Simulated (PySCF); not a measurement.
**CH2F (SMILES [CH2]F): UM06-2X/STO-6G**

Aim: the vertical doublet–quartet gap of CH2F at UM06-2X/STO-6G, from 2 runs. The job is set up through a Python script.

Program for the calculation: PySCF 2.14.0.

9 further runs of the same task are left out: 9 set aside as unsound or not needed.

### 1 The molecule

CH2F: 4 atoms, total charge 0, spin state doublet. SMILES: `[CH2]F`. The shape is that of a PBE0-D4/def2-TZVP optimisation.

Bond lengths: C1–F2 1.331 Å, C1–H3 1.082 Å, C1–H4 1.082 Å. Angles: F2–C1–H3 115.1°, F2–C1–H4 115.1°, H3–C1–H4 124.6°.

### 2 A single-point energy at UM06-2X/STO-6G

job.py

```python
# [CH2]F
from pyscf import gto, dft

mol = gto.M(
    atom='C -0.030100 -0.057600 -0.131100; F 0.950000 0.694000 0.364600; H -0.946900 0.472300 -0.352500; H 0.027000 -1.108700 0.119000',
    max_memory=1860,
    spin=1,
    verbose=3,
    basis='sto-6g',
)

mf = dft.UKS(mol)
mf.xc = 'm06-2x'
mf.conv_tol = 1e-10
mf.grids.level = 5
mf.kernel()
if not mf.converged:
    mf = mf.newton().run(mf.mo_coeff, mf.mo_occ)

e_final = mf.e_tot
print(f'total energy: {e_final:.8f} hartree')
```

Run with:

```console
$ OMP_NUM_THREADS=1 python job.py
```

What it wrote:

```text
WARN: HOMO -0.0617217890076708 >= LUMO -0.0617217890076709

converged SCF energy = -138.403036432506  <S^2> = 0.75339372  2S+1 = 2.0033908
total energy: -138.40303643 hartree
```

It took 10 s on 1 thread of AMD EPYC 7B13 (Zen 3), shared host; peak memory 0.18 GiB.

### 3 The quartet at the same level

job.py

```python
from pyscf import gto, dft

mol = gto.Mole()
mol.atom = '''
C       -0.030100      -0.057600      -0.131100
F        0.950000       0.694000       0.364600
H       -0.946900       0.472300      -0.352500
H        0.027000      -1.108700       0.119000
'''
mol.max_memory = 1860
mol.verbose = 3
mol.spin = 3
mol.basis = 'sto-6g'
mol.build()

mf = dft.UKS(mol)
mf.xc = 'm06-2x'
mf.grids.level = 5
mf.conv_tol = 1e-10
mf.kernel()
if not mf.converged:
    mf = mf.newton().run(mf.mo_coeff, mf.mo_occ)

energy = mf.e_tot
print(f'total energy: {energy:.8f} hartree')
```

Run with:

```console
$ OMP_NUM_THREADS=1 python job.py
```

What it wrote:

```text
WARN: HOMO 0.293358800096675 >= LUMO -0.36532924851264

WARN: HOMO 0.259846637689738 >= LUMO 0.0340402267414155

WARN: HOMO 0.195101266824337 >= LUMO -0.0574951476862053

WARN: HOMO 0.161508611433435 >= LUMO -0.0506752250161233

WARN: HOMO 0.160363828202219 >= LUMO -0.0408977283309

WARN: HOMO 0.156295669888062 >= LUMO -0.0354111400026214

WARN: HOMO 0.157209690581665 >= LUMO -0.0367918892847227

WARN: HOMO 0.1566362109059 >= LUMO -0.0361937103403225

WARN: HOMO 0.156938590552742 >= LUMO -0.0364565712502205

WARN: HOMO 0.156878775548792 >= LUMO -0.036380045526537

WARN: HOMO 0.156861461240348 >= LUMO -0.0363632216235009

WARN: HOMO 0.15686347522513 >= LUMO -0.0363652989634371

WARN: HOMO 0.156863471476594 >= LUMO -0.0363652295507781

WARN: HOMO 0.156863539685949 >= LUMO -0.0363654542684202

WARN: HOMO 0.156863527003782 >= LUMO -0.0363654350124841

converged SCF energy = -137.936426420885  <S^2> = 3.7514186  2S+1 = 4.0007092
total energy: -137.93642642 hartree
```

Run time: 8.1 s. Hardware: 1 thread of AMD EPYC 7B13 (Zen 3), shared host; peak memory 0.18 GiB.

### 4 Outcome

Level: UM06-2X/STO-6G.

```
                                        quantity          value
                           doublet: total energy  -138.40304 Eh
                          doublet: dipole moment         0.59 D
     doublet: HOMO energy (highest over α and β)       -4.87 eV
      doublet: LUMO energy (lowest over α and β)        3.47 eV
                                   doublet: ⟨S²⟩          0.753
                           quartet: total energy  -137.93643 Eh
                          quartet: dipole moment         0.98 D
                                   quartet: ⟨S²⟩          3.751
vertical energy of the quartet above the doublet      12.697 eV
```

At this shape the quartet lies 12.70 eV (1225 kJ/mol) above the doublet. In a minimal basis such a difference can be off by several eV, whatever the method. Mulliken charges (doublet) run from -0.07 on F2 to +0.07 on H3.
